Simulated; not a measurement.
Species: AlH, net charge 0, singlet state. 
Geometry from a B3LYP-D3(BJ)/def2-TZVP optimisation:
SMILES: [AlH]
```xyz
2

Al     0.0000     0.0000    -0.1187
H      0.0000     0.0000     1.5432
```
Charge 0, spin multiplicity 1.

Basis-set convergence of Hartree-Fock and MP2 correlation energies (hartree) with the program. Correlated levels leave the core frozen unless marked. No spin-orbit coupling. No relativistic terms.

The Hartree-Fock reference is unstable (checked in the largest basis), which strains HF and MP2. 

```csv
basis,functions,E(HF),"E(corr, MP2)"
def2-SVPD,32,-242.37410,-0.05372
def2-TZVPPD,65,-242.45795,-0.06230
def2-QZVPPD,109,-242.46434,-0.06628
```

Extrapolating the two largest sets (X = 3 and 4) as X^-3: E(corr) = (64·(-0.06628) - 27·(-0.06230))/37 = -0.0692 Eh, an estimate of the basis-set limit. The largest set recovers 95.8 % of it, the smallest 77.6 %.
